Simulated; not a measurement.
## Counterpoise correction, worked out

The pair of N₂ (SMILES N#N, atoms 1–2) and OCS (SMILES O=C=S, atoms 3–5), both closed shells, in one local arrangement (a lower one may exist), relaxed at PBE0-D4/def2-TZVP:

| atom | x (Å) | y (Å) | z (Å) |
| --- | --- | --- | --- |
| N1 | 0.0107 | 0.2113 | -2.8693 |
| N2 | -0.1710 | 0.2394 | -1.7956 |
| O3 | -1.0648 | 0.4873 | 1.5521 |
| C4 | -0.0641 | -0.0831 | 1.5536 |
| S5 | 1.2892 | -0.8548 | 1.5593 |

Computed with an electronic-structure code (basis: def2-TZVPPD); correlated methods freeze the cores.

MP2 total energies in eV:

| system | geometry | basis functions | energy |
| --- | --- | --- | --- |
| pair | pair | all | -16877.85530 |
| N₂ | as in the pair | all (partner as ghosts) | -2975.87726 |
| OCS | as in the pair | all (partner as ghosts) | -13901.94362 |
| N₂ | as in the pair | its own | -2975.87069 |
| OCS | as in the pair | its own | -13901.93635 |
| N₂ | free (PBE0-D4 minimum) | its own | -2975.87108 |
| OCS | free (PBE0-D4 minimum) | its own | -13901.93704 |

Problem. Work out the interaction energy with and without the counterpoise correction, the superposition error, and the binding energy from the relaxed fragments.

Solution. Without correction: -16877.85530 − (-2975.87069) − (-13901.93635) = -0.04826 eV.
With correction (each fragment in the whole basis): -16877.85530 − (-2975.87726) − (-13901.94362) = -0.03442 eV = -0.79 kcal/mol.
The superposition error is the difference, 0.01384 eV, 29 % of the uncorrected value: each fragment borrows its partner's functions.
Deformation from the free shapes: 0.00039 eV for N₂ and 0.00069 eV for OCS.
Binding energy from relaxed fragments: -0.03442 + 0.00039 + 0.00069 = -0.03334 eV = -0.77 kcal/mol (electronic, without zero-point energy; negative means bound). For comparison, the corrected interaction energy by CCSD(T) at an estimated basis limit (MP2 extrapolated from triple and quadruple zeta, plus CCSD(T) − MP2 in triple zeta) is -0.031 eV.

The T1 diagnostic stays at or below 0.021.

For scale, one of the runs: CCSD(T)/def2-TZVPPD, 202 basis functions, launched by `dft run in.yaml --threads 4 --pin off --events-out ev --progress --plain --max-ram 9574MiB`. The run took 41 s on 4 CPU threads of an Arm Neoverse V2 (shared host), with 2.6 GiB of host memory at its peak.
